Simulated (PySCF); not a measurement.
Gas-phase reaction: 4 (CH3)2Si + 3 CH2F2 → 4 CH3SiH3 + 2 C2HF3 + C3H4 (propyne)

Energies from PySCF, thermal terms from the rigid-rotor harmonic-oscillator model, ideal gas at 1 bar. † marks an energy on the PBE0/def2-TZVP geometry and frequencies. MP2 and CCSD(T) freeze the core. All species are closed-shell singlets. B3LYP is the form with VWN-RPA correlation. No R ln 2 is added for the mirror-image form of (CH3)2Si. (CH3)2Si: computed as isolated molecules; such fragments, hydroxides, amides, oligomers or adducts are transient or little studied in the gas. MP2 isn't extrapolated to the basis-set limit; its ΔH°(298 K) is -207.7 kJ in def2-SVP and -166.8 kJ in def2-TZVPP. CCSD(T) isn't extrapolated to the basis-set limit; its ΔH°(298 K) is -180.6 kJ in def2-SVP and -144.7 kJ in def2-TZVPP. The harmonic model lacks anharmonicity and excited electronic states, which grow with temperature; levels with a mode under 35 cm⁻¹ are left out. Internal rotation in (CH3)2Si, CH3SiH3 is treated as a harmonic vibration of one conformer, which makes the entropy rough.

ΔH° and ΔS° at 298 K: B3LYP/def2-TZVP† -182 kJ, -76 J/K; CCSD(T)/def2-SVP† -181 kJ, -76 J/K; CCSD(T)/def2-TZVPP† -145 kJ, -76 J/K; HF/def2-TZVP† -209 kJ, -76 J/K; M06-2X/def2-TZVP† -123 kJ, -76 J/K; MP2/def2-SVP† -208 kJ, -76 J/K.

Q: With the heat capacities included, give log10 K (1 bar) at 600, 1200, 1400, 1600, 1800 K from B3LYP/def2-TZVP†, CCSD(T)/def2-SVP†, CCSD(T)/def2-TZVPP†, HF/def2-TZVP†, M06-2X/def2-TZVP†, MP2/def2-SVP†.

A: 
| T (K) | B3LYP/def2-TZVP† | CCSD(T)/def2-SVP† | CCSD(T)/def2-TZVPP† | HF/def2-TZVP† | M06-2X/def2-TZVP† | MP2/def2-SVP† |
|---|---|---|---|---|---|---|
| 600 | 12.0 | 11.9 | 8.7 | 14.3 | 6.9 | 14.2 |
| 1200 | 4.5 | 4.4 | 2.9 | 5.7 | 1.9 | 5.6 |
| 1400 | 3.5 | 3.5 | 2.1 | 4.5 | 1.3 | 4.5 |
| 1600 | 2.8 | 2.7 | 1.6 | 3.7 | 0.9 | 3.6 |
| 1800 | 2.2 | 2.2 | 1.1 | 3.0 | 0.5 | 3.0 |
